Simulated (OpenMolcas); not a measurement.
# HS− (SMILES [SH-]), step by step

Wanted: a series of 9 runs (HF/pcseg-0, CASSCF(8,5)/pcseg-0, CASPT2(8,5)/pcseg-0, CASPT2[IPEA 0](8,5)/pcseg-0, SC-NEVPT2(8,5)/pcseg-0, PC-NEVPT2(8,5)/pcseg-0, MC-PDFT[tPBE](8,5)/pcseg-0, MRCI(8,5)/pcseg-0, and more) of HS−. 

The results are computed with OpenMolcas 26.06.

## 1. The system as given

HS−: 2 atoms, total charge -1, spin state singlet. As SMILES, `[SH-]`. The S1–H2 distance was set to 3.365 Å, away from the relaxed value.

## 2. A single-point energy at HF/pcseg-0 (run 1)

Contents of mol.xyz:

```xyz
2

S      2.298785    -0.751595     1.181992
H     -0.574700     0.187900    -0.295500
```

Contents of step1.inp:

```
&GATEWAY
  BasLib=$CurrDir
  Coord=mol.xyz
  Basis=pcseg-0
  Group=NoSym

&SEWARD

&SCF
  Charge=-1
  PrOrbitals=1 1
```

The basis set pcseg-0 is read from a file made from the Basis Set Exchange's data (not shown).

The run is started by

```bash
$ export MOLCAS_MEM=1860
$ pymolcas step1.inp > step1.log
```

Output:

```text
--- Start Module: gateway ---
[...]
--- Stop Module: gateway /rc=_RC_ALL_IS_WELL_ ---
--- Start Module: seward ---
[...]
      Basis functions           15
--- Stop Module: seward /rc=_RC_ALL_IS_WELL_ ---
--- Start Module: scf ---
[...]
       Convergence after  13 Iterations
[...]
::    Total SCF energy                               -397.4260233615
[...]
      Total spin, S                                     0.0000000000
[...]
      Total electronic charge=   18.000000
      Total            charge=   -1.000000
[...]
      Dipole Moment (debye):
      Origin of the operator (angstrom)=    2.2110   -0.7229    1.1368
                   X=  7.7239E+00               Y= -2.5253E+00               Z=  3.9715E+00           Total=  9.0448E+00
      Center of Charge (angstrom)
[...]
--- Stop Module: scf /rc=_RC_ALL_IS_WELL_ ---
[...]
```

Run time: 1.4 s. Hardware: 1 thread of Arm Neoverse V2, shared host; peak memory 0.37 GiB.

## 3. The energy at CASSCF(8,5)/pcseg-0 (run 2)

mol.xyz is that of step 2.

Contents of step2.inp:

```
&GATEWAY
  BasLib=$CurrDir
  Coord=mol.xyz
  Basis=pcseg-0
  Group=NoSym

&SEWARD

&RASSCF
  FileOrb=$CurrDir/step1.ScfOrb
  Spin=1
  Nactel=8 0 0
  Inactive=5
  Ras2=5
  OrbListing=Nothing
```

The basis set pcseg-0 is read from a file made from the Basis Set Exchange's data (not shown).

The run is started by

```bash
$ export MOLCAS_MEM=1860
$ pymolcas step2.inp > step2.log
```

Output:

```text
--- Start Module: gateway ---
[...]
--- Stop Module: gateway /rc=_RC_ALL_IS_WELL_ ---
--- Start Module: seward ---
[...]
      Basis functions           15
--- Stop Module: seward /rc=_RC_ALL_IS_WELL_ ---
--- Start Module: rasscf ---
[...]
      Number of active orbitals                  5
[...]
      Spin quantum number                      0.0
[...]
      Active orbitals                            5
[...]
      Number of CSFs                            15
[...]
      Number of root(s) required                 1
[...]
      Convergence after  7 iterations
[...]
      printout of CI-coefficients larger than  0.05 for root  1
      energy=    -397.508661
      conf/sym  11111     Coeff  Weight
             1  22220  -0.82299 0.67731
             4  22202   0.56741 0.32196
      Natural orbitals and occupation numbers for root  1
      sym 1:   1.999519   1.999503   1.999503   1.356088   0.645387
      ************************************************************************************************************************
      *                                                    Final results                                                     *
[...]
::    RASSCF root number  1 Total energy:   -397.50866115
[...]
      Total electronic charge=   18.000000
      Total            charge=   -1.000000
[...]
      Dipole Moment (debye):
      Origin of the operator (angstrom)=    2.2110   -0.7229    1.1368
                   X=  2.5768E-01               Y= -8.4249E-02               Z=  1.3249E-01           Total=  3.0175E-01
      Center of Charge (angstrom)
[...]
--- Stop Module: rasscf /rc=_RC_ALL_IS_WELL_ ---
[...]
```

Wall time 1.5 s (1 thread of Arm Neoverse V2, shared host); peak memory 0.37 GiB.

Run 3 isn't shown in full; the table further down has it.

## 4. The energy at CASPT2[IPEA 0](8,5)/pcseg-0 (run 4)

mol.xyz is that of step 3.

Contents of step4.input:

```
>>> EXPORT MOLCAS_PRINT=2
&GATEWAY
BasLib=$CurrDir
Coord=mol.xyz
Basis=pcseg-0
Group=NoSym
&SEWARD
&RASSCF
FileOrb=$CurrDir/step2.RasOrb
Spin=1
Nactel=8 0 0
Inactive=5
Ras2=5
OrbListing=Nothing
&CASPT2
IPEA=0
Imaginary=0.1
Frozen=5
```

The basis set pcseg-0 is read from a file made from the Basis Set Exchange's data (not shown).

The run is started by

```bash
$ export MOLCAS_MEM=1860
$ pymolcas step4.input > step4.log
```

Output:

```text
--- Start Module: gateway ---
[...]
--- Stop Module: gateway /rc=_RC_ALL_IS_WELL_ ---
[...]
      Basis functions           15
[...]
--- Start Module: rasscf ---
[...]
      Number of active orbitals                  5
[...]
      Spin quantum number                      0.0
[...]
      Active orbitals                            5
[...]
      Number of CSFs                            15
[...]
      Number of root(s) required                 1
[...]
      Convergence after  4 iterations
[...]
      printout of CI-coefficients larger than  0.05 for root  1
      energy=    -397.508661
      conf/sym  11111     Coeff  Weight
             1  22220  -0.82299 0.67731
             4  22202   0.56741 0.32196
      Natural orbitals and occupation numbers for root  1
      sym 1:   1.999519   1.999503   1.999503   1.356086   0.645390
      ************************************************************************************************************************
      *                                                    Final results                                                     *
[...]
::    RASSCF root number  1 Total energy:   -397.50866115
[...]
      Total electronic charge=   18.000000
      Total            charge=   -1.000000
[...]
      Dipole Moment (debye):
      Origin of the operator (angstrom)=    2.2110   -0.7229    1.1368
                   X=  2.5766E-01               Y= -8.4244E-02               Z=  1.3249E-01           Total=  3.0173E-01
      Center of Charge (angstrom)
[...]
--- Stop Module: rasscf /rc=_RC_ALL_IS_WELL_ ---
--- Start Module: caspt2 ---
[...]
      E2 (Variational):          -0.0308140173
      Total energy:            -397.5394751643
[...]
      Reference weight:           0.98851
[...]
::    CASPT2 Root  1     Total energy:   -397.53947516
[...]
--- Stop Module: caspt2 /rc=_RC_ALL_IS_WELL_ ---
[...]
```

It took 1.5 s on 1 thread of Arm Neoverse V2, shared host; peak memory 0.37 GiB.

Runs 5 to 8 aren't shown in full; the table further down has their settings and results.

## 5. A single-point energy at MRACPF(8,5)/pcseg-0 (run 9)

mol.xyz is that of step 4.

Contents of step9.input:

```
* HS MR-ACPF
&GATEWAY
BasLib = $CurrDir
Coord = mol.xyz
Basis = pcseg-0
Group = NoSym
&SEWARD
&RASSCF
FileOrb = $CurrDir/step2.RasOrb
Spin = 1
Nactel = 8 0 0
Inactive = 5
Ras2 = 5
OrbListing = Nothing
&MOTRA
LumOrb
Frozen = 5
&GUGA
Electrons = 8
Spin = 1
Inactive = 0
Active = 5
CIAll = 1
&MRCI
ACPF
```

The basis set pcseg-0 is read from a file made from the Basis Set Exchange's data (not shown).

The run is started by

```bash
$ export MOLCAS_MEM=1860
$ pymolcas step9.input > step9.log
```

Output:

```text
--- Start Module: gateway ---
[...]
--- Stop Module: gateway /rc=_RC_ALL_IS_WELL_ ---
[...]
      Basis functions           15
[...]
      Number of active orbitals                  5
[...]
      Spin quantum number                      0.0
[...]
      Active orbitals                            5
[...]
      Number of CSFs                            15
[...]
      Number of root(s) required                 1
[...]
      Convergence after  4 iterations
[...]
      printout of CI-coefficients larger than  0.05 for root  1
      energy=    -397.508661
      conf/sym  11111     Coeff  Weight
             1  22220  -0.82299 0.67731
             4  22202   0.56741 0.32196
      Natural orbitals and occupation numbers for root  1
      sym 1:   1.999519   1.999503   1.999503   1.356086   0.645390
      ************************************************************************************************************************
      *                                                    Final results                                                     *
[...]
::    RASSCF root number  1 Total energy:   -397.50866115
[...]
      Dipole Moment (debye):
      Origin of the operator (angstrom)=    2.2110   -0.7229    1.1368
                   X=  2.5766E-01               Y= -8.4244E-02               Z=  1.3249E-01           Total=  3.0173E-01
      Center of Charge (angstrom)
[...]
--- Start Module: guga ---
[...]
--- Stop Module: guga /rc=_RC_ALL_IS_WELL_ ---
--- Start Module: mrci ---
[...]
       USE THE DEFAULT ACPF G-VALUE GFAC=  0.25000000000000000
[...]
    MR ACPF CALCULATION.
[...]
            REFERENCE CI ENERGY:  -397.50866115
[...]
        ACPF CORRELATION ENERGY:    -0.03606775
                    ACPF ENERGY:  -397.54472890
[...]
      Total electronic charge=   18.000000
      Total            charge=   -1.000000
[...]
  ACPF State   1     Total energy:   -397.54472890
[...]
```

Run time: 1.6 s. Hardware: 1 thread of Arm Neoverse V2, shared host; peak memory 0.37 GiB.

## 6. Overview of the runs

```
run                        level   active rule  inactive  energy (Eh)  wall time
  1                   HF/pcseg-0             –         –  -397.426023      1.4 s
  2          CASSCF(8,5)/pcseg-0  full valence         5  -397.508661      1.5 s
  3          CASPT2(8,5)/pcseg-0  full valence         5  -397.539003      1.5 s
  4  CASPT2[IPEA 0](8,5)/pcseg-0  full valence         5  -397.539475      1.5 s
  5       SC-NEVPT2(8,5)/pcseg-0  full valence         5  -397.534480      1.5 s
  6       PC-NEVPT2(8,5)/pcseg-0  full valence         5  -397.534605      1.5 s
  7   MC-PDFT[tPBE](8,5)/pcseg-0  full valence         5  -398.006211      1.6 s
  8            MRCI(8,5)/pcseg-0  full valence         5  -397.544300      1.6 s
  9          MRACPF(8,5)/pcseg-0  full valence         5  -397.544729      1.6 s
```

## 7. Outcome

```
                                quantity          value
run 9, MRACPF(8,5)/pcseg-0: total energy  -397.54473 Eh
```

**Reading.** Below the HF energy at the same shape and in the same basis (pcseg-0): CASSCF(8,5) -82.6 mEh; CASPT2(8,5) -113.0 mEh; CASPT2[IPEA 0](8,5) -113.5 mEh; SC-NEVPT2(8,5) -108.5 mEh; PC-NEVPT2(8,5) -108.6 mEh; MRCI(8,5) -118.3 mEh. Active-space methods hold only the correlation inside their space unless a perturbation or CI step follows. All runs together took 14 s, the longest 1.6 s.
